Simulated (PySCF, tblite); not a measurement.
# C₂H₈Ge: bond homolysis, part 2 of 3

tblite 0.8.0 and PySCF 2.14.0. Atoms count from 0. The steps go on from the part before.

### Step 14. Harmonic vibrations (CH5Ge radical): PBE0-D3(BJ)/def2-SVP

The job: settings as JSON, then the geometry in Å.

```
{"job": {"xc": "PBE0", "basis": "def2-SVP", "d3": "d3bj", "grid": 2, "kind": "hessian"}, "charge": 0, "multiplicity": 2}
Ge     0.143981    -0.476532     0.096669
C     -1.771347    -0.063024     0.046867
H      0.576430    -0.962235     1.501722
H      0.515640    -1.546769    -0.958659
H     -2.354924    -0.967984     0.278946
H     -2.014838     0.712441     0.786524
H     -2.059962     0.296001    -0.950896
```

Log:

```text
coarse grid: 24960 points
cycle   1  E = -2117.4385668796  dE = -7.371e-01  |g| = 2.795e-01  |ddm| = 1.728e+00
cycle   2  E = -2117.4283553085  dE =  1.021e-02  |g| = 3.205e-01  |ddm| = 4.349e-01
cycle   3  E = -2117.4657138671  dE = -3.736e-02  |g| = 1.739e-02  |ddm| = 2.510e-01
cycle   4  E = -2117.4658828042  dE = -1.689e-04  |g| = 1.092e-02  |ddm| = 3.001e-02
cycle   5  E = -2117.4659390564  dE = -5.625e-05  |g| = 1.329e-03  |ddm| = 1.033e-02
cycle   6  E = -2117.4659408597  dE = -1.803e-06  |g| = 3.533e-04  |ddm| = 2.684e-03
final grid: 51112 points
cycle   7  E = -2117.4659293229  dE = -2.200e-07  |g| = 1.868e-04  |ddm| = 1.019e-03
cycle   8  E = -2117.4659293591  dE = -3.618e-08  |g| = 1.677e-04  |ddm| = 4.595e-04
cycle   9  E = -2117.4659293740  dE = -1.487e-08  |g| = 5.472e-05  |ddm| = 1.852e-04
cycle  10  E = -2117.4659293787  dE = -4.745e-09  |g| = 1.689e-05  |ddm| = 1.749e-04
cycle  11  E = -2117.4659293790  dE = -2.769e-10  |g| = 6.037e-06  |ddm| = 4.055e-05
cycle  12  E = -2117.4659293790  dE = -2.638e-11  |g| = 1.009e-06  |ddm| = 6.695e-06
converged SCF energy = -2117.4659293790

mode    cm-1
  1     155.9
  2     499.2
  3     532.7
  4     597.6
  5     805.5
  6     855.6
  7     857.9
  8    1241.0
  9    1426.0
 10    1431.8
 11    2091.5
 12    2117.2
 13    3061.8
 14    3169.9
 15    3189.6
ZPE 131.789  H(298)-E 145.517  G(298)-E 61.509 kJ/mol  S 281.76 J/(mol K)
```

It took 62 s on 1 thread of Arm Neoverse V1, shared host; peak memory 1.1 GiB.

Zero-point energy 131.79 kJ/mol (xTB gave 122.72).

### Step 15. Single point (CH3 radical): M06-2X/def2-TZVP

Geometry: PBE0-D3(BJ)/def2-SVP.

The job: settings as JSON, then the geometry in Å.

```
{"job": {"kind": "sp", "xc": "M06-2X", "basis": "def2-TZVP", "grid": 3}, "charge": 0, "multiplicity": 2}
C      1.749371     0.759249    -0.237407
H      2.504609    -0.010401    -0.075533
H      1.395519     1.360695     0.600485
H      1.347678     0.927369    -1.237089
```

Log:

```text
coarse grid: 12600 points
cycle   1  E = -39.8187203413  dE = -1.898e-01  |g| = 7.998e-02  |ddm| = 8.031e-01
cycle   2  E = -39.8227012327  dE = -3.981e-03  |g| = 3.308e-02  |ddm| = 9.941e-02
cycle   3  E = -39.8233055661  dE = -6.043e-04  |g| = 1.684e-02  |ddm| = 3.070e-02
cycle   4  E = -39.8234877276  dE = -1.822e-04  |g| = 2.909e-03  |ddm| = 1.262e-02
cycle   5  E = -39.8235013024  dE = -1.357e-05  |g| = 5.879e-04  |ddm| = 5.662e-03
cycle   6  E = -39.8235018353  dE = -5.329e-07  |g| = 4.815e-05  |ddm| = 1.298e-03
final grid: 43544 points
cycle   7  E = -39.8237302158  dE = -1.906e-06  |g| = 5.170e-04  |ddm| = 1.842e-03
cycle   8  E = -39.8237303175  dE = -1.017e-07  |g| = 3.338e-04  |ddm| = 5.104e-04
cycle   9  E = -39.8237303756  dE = -5.806e-08  |g| = 6.344e-05  |ddm| = 2.216e-04
cycle  10  E = -39.8237303801  dE = -4.519e-09  |g| = 1.170e-05  |ddm| = 9.391e-05
converged SCF energy = -39.8237303801
```

Run time: 1.5 s. Hardware: 1 thread of Arm Neoverse V1, shared host.

### Step 16. Single point (CH₅Ge radical): M06-2X/def2-TZVP

Geometry: PBE0-D3(BJ)/def2-SVP.

The job: settings as JSON, then the geometry in Å.

```
{"job": {"kind": "sp", "xc": "M06-2X", "basis": "def2-TZVP", "grid": 3}, "charge": 0, "multiplicity": 2}
Ge     0.143981    -0.476532     0.096669
C     -1.771347    -0.063024     0.046867
H      0.576430    -0.962235     1.501722
H      0.515640    -1.546769    -0.958659
H     -2.354924    -0.967984     0.278946
H     -2.014838     0.712441     0.786524
H     -2.059962     0.296001    -0.950896
```

Log:

```text
coarse grid: 24960 points
cycle   1  E = -2118.0349760624  dE = -7.218e-01  |g| = 2.971e-01  |ddm| = 1.380e+00
cycle   2  E = -2118.0417594961  dE = -6.783e-03  |g| = 2.890e-01  |ddm| = 3.440e-01
cycle   3  E = -2118.0593560769  dE = -1.760e-02  |g| = 1.363e-02  |ddm| = 1.305e-01
cycle   4  E = -2118.0595630280  dE = -2.070e-04  |g| = 6.523e-03  |ddm| = 3.425e-02
cycle   5  E = -2118.0595856207  dE = -2.259e-05  |g| = 2.777e-03  |ddm| = 7.799e-03
cycle   6  E = -2118.0595920555  dE = -6.435e-06  |g| = 5.664e-04  |ddm| = 4.671e-03
final grid: 83800 points
cycle   7  E = -2118.0600864636  dE = -4.158e-06  |g| = 1.047e-03  |ddm| = 5.489e-03
cycle   8  E = -2118.0600866399  dE = -1.763e-07  |g| = 1.002e-03  |ddm| = 1.459e-03
cycle   9  E = -2118.0600871225  dE = -4.826e-07  |g| = 1.099e-04  |ddm| = 6.267e-04
cycle  10  E = -2118.0600871414  dE = -1.896e-08  |g| = 6.218e-05  |ddm| = 2.640e-04
cycle  11  E = -2118.0600871445  dE = -3.115e-09  |g| = 1.910e-05  |ddm| = 9.251e-05
converged SCF energy = -2118.0600871445
```

It took 9.7 s on 1 thread of Arm Neoverse V1, shared host.

### Step 17. Geometry optimisation with GFN2-xTB

This step treats C2H7Ge radical, labelled `[CH2][GeH2][CH3]` (the label fixes atoms and charge, not where charge and spin sit).

The job: settings as JSON, then the geometry in Å.

```
{"job": {"kind": "relax", "xc": "GFN2-xTB", "basis": "xTB"}, "charge": 0, "multiplicity": 2}
C      1.551700     0.557400    -0.180000
Ge     0.105500    -0.727300     0.146700
C     -1.621700     0.100900     0.010700
H      1.469900     1.412200     0.519200
H      1.440000     0.966600    -1.181200
H      0.269600    -1.320800     1.582600
H      0.225900    -1.896300    -0.849300
H     -2.430500    -0.609500     0.202600
H     -1.728000     0.923900     0.730500
H     -1.784200     0.516300    -0.998700
```

Log:

```text
step      E/eV     max force
  0    -262.70171    1.975
  1    -262.82694    1.431
  2    -262.91270    0.841
  3    -262.94563    0.630
  4    -262.97495    0.762
  5    -262.99837    0.542
  6    -263.01089    0.358
  7    -263.01594    0.293
  8    -263.01940    0.207
  9    -263.02307    0.225
 10    -263.02758    0.225
 11    -263.03173    0.256
 12    -263.03549    0.179
 13    -263.03899    0.185
 14    -263.04182    0.171
 15    -263.04398    0.145
 16    -263.04567    0.159
 17    -263.04766    0.204
 18    -263.05104    0.251
 19    -263.05560    0.236
 20    -263.05900    0.143
 21    -263.06060    0.103
 22    -263.06189    0.097
 23    -263.06308    0.122
 24    -263.06426    0.106
 25    -263.06526    0.103
 26    -263.06600    0.082
 27    -263.06670    0.069
 28    -263.06758    0.078
 29    -263.06838    0.057
 30    -263.06872    0.028
 31    -263.06879    0.012
 32    -263.06880    0.009
```

The steps of the relaxation:

```tsv
step	energy from step 0 (eV)	largest force (eV/Å)
0	0.0000	1.9751
1	-0.1252	1.4311
2	-0.2110	0.8411
3	-0.2439	0.6301
4	-0.2732	0.7621
5	-0.2967	0.5425
6	-0.3092	0.3580
7	-0.3142	0.2933
8	-0.3177	0.2070
9	-0.3214	0.2251
10	-0.3259	0.2253
11	-0.3300	0.2558
12	-0.3338	0.1793
13	-0.3373	0.1849
14	-0.3401	0.1714
15	-0.3423	0.1450
16	-0.3440	0.1589
17	-0.3460	0.2036
18	-0.3493	0.2507
19	-0.3539	0.2357
20	-0.3573	0.1426
21	-0.3589	0.1027
22	-0.3602	0.0973
23	-0.3614	0.1222
24	-0.3625	0.1061
25	-0.3636	0.1032
26	-0.3643	0.0825
27	-0.3650	0.0687
28	-0.3659	0.0780
29	-0.3667	0.0566
30	-0.3670	0.0277
31	-0.3671	0.0117
32	-0.3671	0.0093
```

Close pairs (by a distance rule), those that changed most:

```tsv
bond	before (Å)	after (Å)	change (Å)
C0–Ge1	1.962	1.900	-0.062
Ge1–C2	1.920	1.981	+0.060
Ge1–H5	1.562	1.502	-0.060
Ge1–H6	1.540	1.502	-0.039
C0–H3	1.107	1.076	-0.032
C2–H9	1.104	1.086	-0.017
C2–H8	1.099	1.086	-0.012
C0–H4	1.087	1.076	-0.012
```

The next job starts from the end point, and lists it.

### Step 18. Infrared spectrum with GFN2-xTB

The job: settings as JSON, then the geometry in Å.

```
{"job": {"kind": "ir", "xc": "GFN2-xTB", "basis": "xTB"}, "charge": 0, "multiplicity": 2}
C      1.404612     0.674835    -0.208388
Ge     0.087051    -0.649362     0.140438
C     -1.755271     0.068321     0.020833
H      1.792513     1.317132     0.562625
H      1.772859     0.878125    -1.198460
H      0.291566    -1.212544     1.517744
H      0.225795    -1.776243    -0.842365
H     -2.483348    -0.710657     0.226298
H     -1.896217     0.871473     0.738763
H     -1.941454     0.462152    -0.974428
```

Log:

```text
mode    cm-1     km/mol
  1       6.0      0.18
  2     140.4      0.04
  3     165.0      1.20
  4     396.7     36.68
  5     465.8     57.96
  6     559.3      1.80
  7     566.7     64.75
  8     628.4    104.28
  9     683.6     39.90
 10     747.3    113.57
 11     801.2    156.79
 12     822.7     45.96
 13     834.3    146.31
 14    1310.4      6.57
 15    1360.6      0.53
 16    1458.6      0.20
 17    1461.8      0.20
 18    1958.6    267.73
 19    2014.9    542.62
 20    3020.4      9.12
 21    3021.7     35.13
 22    3026.7     26.72
 23    3083.1     13.58
 24    3123.1     31.46
ZPE 189.353  H(298)-E 209.103  G(298)-E 108.214 kJ/mol  S 338.38 J/(mol K)
```

The strongest bands and the atoms that carry them (share of the mass-weighted mode):

```tsv
cm⁻¹	km/mol	atoms
466	58.0	H3 36 %, H4 35 %, C0 23 %
567	64.8	C2 65 %, Ge1 17 %
628	104.3	C0 27 %, H5 24 %, H6 23 %
747	113.6	H4 25 %, H3 25 %, C0 16 %, H6 11 %
801	156.8	H7 36 %, C2 14 %, H6 12 %, H8 12 %
834	146.3	H6 47 %, H5 47 %
1959	267.7	H5 52 %, H6 47 %
2015	542.6	H6 52 %, H5 47 %
```

### Step 19. Geometry optimisation at PBE0-D3(BJ)/def2-SVP

This step treats C₂H₇Ge radical, labelled `[CH2][GeH2][CH3]` (the label fixes atoms and charge, not where charge and spin sit).

Settings changed since step 18:

```diff
@@ -1,2 +1,2 @@
-{"job": {"kind": "ir", "xc": "GFN2-xTB", "basis": "xTB"}, "charge": 0, "multiplicity": 2}
+{"job": {"xc": "PBE0", "basis": "def2-SVP", "d3": "d3bj", "grid": 1, "kind": "geom"}, "charge": 0, "multiplicity": 2}
 C      1.404612     0.674835    -0.208388
```

Log:

```text
step   0  E = -2156.68044309  max force = 0.015260
step   1  E = -2156.68275991  max force = 0.003901
step   2  E = -2156.68288310  max force = 0.000371
step   3  E = -2156.68288742  max force = 0.000148
optimisation converged
```

It took 19 s on 1 thread of Arm Neoverse V1, shared host.

Step by step:

```tsv
step	energy from step 0 (eV)	largest force component (eV/Å)
0	0.0000	0.7847
1	-0.0630	0.2006
2	-0.0664	0.0191
3	-0.0665	0.0076
```

Distances of close pairs at the start and the end, largest changes first:

```tsv
bond	before (Å)	after (Å)	change (Å)
Ge1–H5	1.502	1.544	+0.042
Ge1–H6	1.502	1.543	+0.042
C0–Ge1	1.900	1.925	+0.025
Ge1–C2	1.981	1.959	-0.022
C0–H4	1.076	1.095	+0.019
C0–H3	1.076	1.095	+0.019
C2–H7	1.086	1.100	+0.014
C2–H9	1.086	1.099	+0.013
```

The next job starts from the end point, and lists it.

```tsv
at the end point	value
rotational constants (GHz, main isotopes)	13.260, 5.712, 4.451
dipole moment (D)	0.70
⟨S²⟩	0.755
```

### Step 20. Harmonic vibrations (C2H7Ge radical, [CH2][GeH2][CH3]): PBE0-D3(BJ)/def2-SVP

The job: settings as JSON, then the geometry in Å.

```
{"job": {"xc": "PBE0", "basis": "def2-SVP", "d3": "d3bj", "grid": 2, "kind": "hessian"}, "charge": 0, "multiplicity": 2}
C      1.387717     0.691194    -0.237039
Ge     0.071467    -0.662561     0.137457
C     -1.743495     0.068774     0.044447
H      1.790124     1.343529     0.544868
H      1.758786     0.882686    -1.249079
H      0.312386    -1.228742     1.553295
H      0.212409    -1.805226    -0.890323
H     -2.482504    -0.716859     0.259726
H     -1.866467     0.878892     0.777556
H     -1.940109     0.472168    -0.959303
```

Log:

```text
coarse grid: 35080 points
cycle   1  E = -2156.6492593222  dE = -7.347e-01  |g| = 3.031e-01  |ddm| = 2.070e+00
cycle   2  E = -2156.6443889229  dE =  4.870e-03  |g| = 3.329e-01  |ddm| = 4.604e-01
cycle   3  E = -2156.6825913159  dE = -3.820e-02  |g| = 1.767e-02  |ddm| = 2.541e-01
cycle   4  E = -2156.6827851293  dE = -1.938e-04  |g| = 1.243e-02  |ddm| = 3.821e-02
cycle   5  E = -2156.6828788029  dE = -9.367e-05  |g| = 2.950e-03  |ddm| = 1.372e-02
cycle   6  E = -2156.6828862287  dE = -7.426e-06  |g| = 9.555e-04  |ddm| = 5.261e-03
final grid: 73064 points
cycle   7  E = -2156.6828755996  dE = -7.865e-07  |g| = 7.462e-04  |ddm| = 2.190e-03
cycle   8  E = -2156.6828756861  dE = -8.650e-08  |g| = 8.184e-04  |ddm| = 1.608e-03
cycle   9  E = -2156.6828759879  dE = -3.019e-07  |g| = 1.064e-04  |ddm| = 7.583e-04
cycle  10  E = -2156.6828760016  dE = -1.366e-08  |g| = 5.546e-05  |ddm| = 2.311e-04
cycle  11  E = -2156.6828760047  dE = -3.147e-09  |g| = 2.670e-05  |ddm| = 1.274e-04
cycle  12  E = -2156.6828760051  dE = -3.633e-10  |g| = 1.126e-06  |ddm| = 2.453e-05
cycle  13  E = -2156.6828760051  dE = -3.183e-12  |g| = 4.492e-07  |ddm| = 1.943e-06
converged SCF energy = -2156.6828760051

mode    cm-1
  1     -24.3
  2     144.0
  3     183.3
  4     422.2
  5     504.1
  6     571.7
  7     599.2
  8     645.8
  9     706.8
 10     802.8
 11     847.6
 12     864.1
 13     879.2
 14    1247.6
 15    1362.2
 16    1433.8
 17    1435.3
 18    2136.3
 19    2138.7
 20    3067.2
 21    3153.7
 22    3180.5
 23    3182.4
 24    3270.5
ZPE 196.206  H(298)-E 215.372  G(298)-E 117.026 kJ/mol  S 329.86 J/(mol K)
```

It took 3.7 min on 1 thread of Arm Neoverse V1, shared host; peak memory 1.6 GiB.

Zero-point energy 196.21 kJ/mol (xTB gave 189.35). The log holds an imaginary mode, so this geometry is no minimum and the value is not that of one.

### Step 21. Single point (C2H7Ge radical, [CH2][GeH2][CH3]): M06-2X/def2-TZVP

Geometry: PBE0-D3(BJ)/def2-SVP.

Settings changed since step 20:

```diff
@@ -1,2 +1,2 @@
-{"job": {"xc": "PBE0", "basis": "def2-SVP", "d3": "d3bj", "grid": 2, "kind": "hessian"}, "charge": 0, "multiplicity": 2}
+{"job": {"kind": "sp", "xc": "M06-2X", "basis": "def2-TZVP", "grid": 3}, "charge": 0, "multiplicity": 2}
 C      1.387717     0.691194    -0.237039
```

Log:

```text
coarse grid: 35080 points
cycle   1  E = -2157.3125723092  dE = -6.787e-01  |g| = 3.159e-01  |ddm| = 1.546e+00
cycle   2  E = -2157.3239639413  dE = -1.139e-02  |g| = 2.990e-01  |ddm| = 3.138e-01
cycle   3  E = -2157.3416560468  dE = -1.769e-02  |g| = 1.789e-02  |ddm| = 1.372e-01
cycle   4  E = -2157.3420565618  dE = -4.005e-04  |g| = 6.619e-03  |ddm| = 4.075e-02
cycle   5  E = -2157.3420929495  dE = -3.639e-05  |g| = 4.030e-03  |ddm| = 8.747e-03
cycle   6  E = -2157.3421067394  dE = -1.379e-05  |g| = 9.547e-04  |ddm| = 5.747e-03
cycle   7  E = -2157.3421079362  dE = -1.197e-06  |g| = 3.393e-04  |ddm| = 1.966e-03
final grid: 117536 points
cycle   8  E = -2157.3427351701  dE = -6.055e-06  |g| = 6.607e-04  |ddm| = 7.061e-03
cycle   9  E = -2157.3427353764  dE = -2.063e-07  |g| = 4.959e-04  |ddm| = 1.044e-03
cycle  10  E = -2157.3427354927  dE = -1.163e-07  |g| = 1.278e-04  |ddm| = 3.641e-04
cycle  11  E = -2157.3427355105  dE = -1.789e-08  |g| = 3.706e-05  |ddm| = 2.128e-04
cycle  12  E = -2157.3427355125  dE = -1.907e-09  |g| = 1.744e-05  |ddm| = 6.366e-05
converged SCF energy = -2157.3427355125
```

It took 22 s on 1 thread of Arm Neoverse V1, shared host; peak memory 0.79 GiB.

### Step 22. Single point (H radical): M06-2X/def2-TZVP

Geometry: atom.

The job: settings as JSON, then the geometry in Å.

```
{"job": {"kind": "sp", "xc": "M06-2X", "basis": "def2-TZVP", "grid": 3}, "charge": 0, "multiplicity": 2}
H      0.000000     0.000000     0.000000
```

Log:

```text
coarse grid: 2472 points
cycle   1  E = -0.4933159011  dE = -9.784e-02  |g| = 6.321e-02  |ddm| = 3.884e-01
cycle   2  E = -0.4979412210  dE = -4.625e-03  |g| = 1.231e-02  |ddm| = 1.107e-01
cycle   3  E = -0.4981358863  dE = -1.947e-04  |g| = 2.569e-03  |ddm| = 3.175e-02
cycle   4  E = -0.4981476994  dE = -1.181e-05  |g| = 8.618e-05  |ddm| = 9.436e-03
cycle   5  E = -0.4981477027  dE = -3.280e-09  |g| = 4.679e-06  |ddm| = 6.463e-05
final grid: 9808 points
cycle   6  E = -0.4981477249  dE = -1.254e-11  |g| = 3.318e-07  |ddm| = 3.618e-06
converged SCF energy = -0.4981477249
```

It took 0.08 s on 1 thread of Arm Neoverse V1, shared host.

### Step 23. Optimising the geometry with GFN2-xTB

This step treats C2H7Ge radical, labelled `[CH3][GeH][CH3]` (the label fixes atoms and charge, not where charge and spin sit).

The job: settings as JSON, then the geometry in Å.

```
{"job": {"kind": "relax", "xc": "GFN2-xTB", "basis": "xTB"}, "charge": 0, "multiplicity": 2}
C      1.551700     0.557400    -0.180000
Ge     0.105500    -0.727300     0.146700
C     -1.621700     0.100900     0.010700
H      2.523500     0.111000    -0.096800
H      1.469200     1.393700     0.551100
H      1.432200     0.968700    -1.201300
H      0.225900    -1.896300    -0.849300
H     -2.430500    -0.609500     0.202600
H     -1.728000     0.923900     0.730500
H     -1.784200     0.516300    -0.998700
```

Log:

```text
step      E/eV     max force
  0    -264.12430    2.059
  1    -264.22954    1.339
  2    -264.27732    0.709
  3    -264.29777    0.358
  4    -264.30706    0.253
  5    -264.31067    0.182
  6    -264.31427    0.221
  7    -264.31811    0.211
  8    -264.32240    0.243
  9    -264.32625    0.172
 10    -264.32947    0.172
 11    -264.33210    0.130
 12    -264.33373    0.118
 13    -264.33464    0.091
 14    -264.33533    0.092
 15    -264.33594    0.080
 16    -264.33656    0.086
 17    -264.33715    0.102
 18    -264.33764    0.076
 19    -264.33795    0.038
 20    -264.33808    0.020
 21    -264.33812    0.018
 22    -264.33815    0.017
 23    -264.33819    0.018
 24    -264.33823    0.021
 25    -264.33828    0.022
 26    -264.33833    0.021
 27    -264.33842    0.029
 28    -264.33856    0.041
 29    -264.33876    0.039
 30    -264.33890    0.027
 31    -264.33896    0.019
 32    -264.33899    0.016
 33    -264.33903    0.017
 34    -264.33907    0.018
 35    -264.33911    0.012
 36    -264.33912    0.008
```

Along the way: (not every step is listed)

```tsv
step	energy from step 0 (eV)	largest force (eV/Å)
0	0.0000	2.0589
1	-0.1052	1.3389
2	-0.1530	0.7086
3	-0.1735	0.3579
4	-0.1828	0.2530
5	-0.1864	0.1824
6	-0.1900	0.2207
7	-0.1938	0.2105
8	-0.1981	0.2426
10	-0.2052	0.1720
12	-0.2094	0.1177
14	-0.2110	0.0921
16	-0.2123	0.0861
18	-0.2133	0.0761
20	-0.2138	0.0196
22	-0.2138	0.0173
24	-0.2139	0.0211
26	-0.2140	0.0214
28	-0.2143	0.0410
30	-0.2146	0.0271
31	-0.2147	0.0191
32	-0.2147	0.0156
33	-0.2147	0.0173
34	-0.2148	0.0185
35	-0.2148	0.0120
36	-0.2148	0.0078
```

Distances of close pairs at the start and the end, largest changes first:

```tsv
bond	before (Å)	after (Å)	change (Å)
Ge1–C2	1.920	2.020	+0.100
C0–Ge1	1.962	2.020	+0.058
Ge1–H6	1.540	1.580	+0.040
C0–H4	1.114	1.086	-0.028
C0–H5	1.107	1.087	-0.020
C2–H9	1.104	1.087	-0.017
C0–H3	1.073	1.085	+0.013
C2–H8	1.099	1.086	-0.012
```

The next job starts from the end point, and lists it.

### Step 24. Infrared spectrum with GFN2-xTB

The job: settings as JSON, then the geometry in Å.

```
{"job": {"kind": "ir", "xc": "GFN2-xTB", "basis": "xTB"}, "charge": 0, "multiplicity": 2}
C      1.535006     0.562442    -0.167699
Ge     0.140543    -0.822893     0.299108
C     -1.631947     0.105442     0.022607
H      2.539437     0.152187    -0.144993
H      1.484929     1.401138     0.520704
H      1.321172     0.916411    -1.173057
H      0.212383    -1.827402    -0.918946
H     -2.468193    -0.573225     0.155433
H     -1.741334     0.934134     0.716167
H     -1.648418     0.490409    -0.993872
```

Log:

```text
mode    cm-1     km/mol
  1     112.7      0.01
  2     127.2      0.07
  3     165.2      0.44
  4     490.0     37.16
  5     510.3      7.12
  6     513.9      7.67
  7     549.2    102.37
  8     668.7      2.30
  9     770.6    107.46
 10     770.9    103.68
 11     782.6    146.21
 12    1259.1      4.82
 13    1270.7     16.42
 14    1443.0      0.43
 15    1448.4      3.25
 16    1457.9      2.53
 17    1464.2      0.38
 18    1522.1    764.48
 19    2998.4      0.70
 20    3002.6     39.21
 21    3019.6      0.53
 22    3022.4     57.57
 23    3032.9     36.44
 24    3034.6     21.68
ZPE 199.998  H(298)-E 218.585  G(298)-E 121.407 kJ/mol  S 325.93 J/(mol K)
```

The strongest bands and the atoms that carry them (share of the mass-weighted mode):

```tsv
cm⁻¹	km/mol	atoms
490	37.2	H6 30 %, C0 22 %, C2 21 %, Ge1 11 %
549	102.4	H6 44 %, H8 12 %, H4 12 %
771	107.5	H3 26 %, H4 20 %, H6 16 %, H9 13 %
771	103.7	H7 28 %, H8 19 %, H5 13 %, H6 13 %
783	146.2	H6 17 %, H4 17 %, H8 16 %, H5 13 %
1522	764.5	H6 97 %
3003	39.2	H9 49 %, H5 42 %
3022	57.6	H8 50 %, H4 37 %
```

### Step 25. Optimising the geometry at PBE0-D3(BJ)/def2-SVP

This step treats C2H7Ge radical, labelled `[CH3][GeH][CH3]` (the label fixes atoms and charge, not where charge and spin sit).

Settings changed since step 24:

```diff
@@ -1,2 +1,2 @@
-{"job": {"kind": "ir", "xc": "GFN2-xTB", "basis": "xTB"}, "charge": 0, "multiplicity": 2}
+{"job": {"xc": "PBE0", "basis": "def2-SVP", "d3": "d3bj", "grid": 1, "kind": "geom"}, "charge": 0, "multiplicity": 2}
 C      1.535006     0.562442    -0.167699
```

Log:

```text
step   0  E = -2156.70836606  max force = 0.025236
step   1  E = -2156.71321527  max force = 0.006074
step   2  E = -2156.71356569  max force = 0.001625
step   3  E = -2156.71364389  max force = 0.000584
step   4  E = -2156.71366114  max force = 0.000385
step   5  E = -2156.71367221  max force = 0.000215
optimisation converged
```

Run time: 29 s. Hardware: 1 thread of Arm Neoverse V1, shared host.

Step by step:

```tsv
step	energy from step 0 (eV)	largest force component (eV/Å)
0	0.0000	1.2977
1	-0.1320	0.3123
2	-0.1415	0.0836
3	-0.1436	0.0300
4	-0.1441	0.0198
5	-0.1444	0.0111
```

Distances of close pairs at the start and the end, largest changes first:

```tsv
bond	before (Å)	after (Å)	change (Å)
C0–Ge1	2.020	1.963	-0.057
Ge1–C2	2.020	1.964	-0.056
Ge1–H6	1.580	1.554	-0.026
C0–H5	1.087	1.103	+0.015
C2–H9	1.087	1.102	+0.015
C2–H7	1.085	1.099	+0.014
C0–H3	1.085	1.099	+0.014
C2–H8	1.086	1.100	+0.013
```

The next job starts from the end point, and lists it.

```tsv
at the end point	value
rotational constants (GHz, main isotopes)	13.436, 5.572, 4.248
dipole moment (D)	0.84
⟨S²⟩	0.751
```

[end of part 2 of 3]
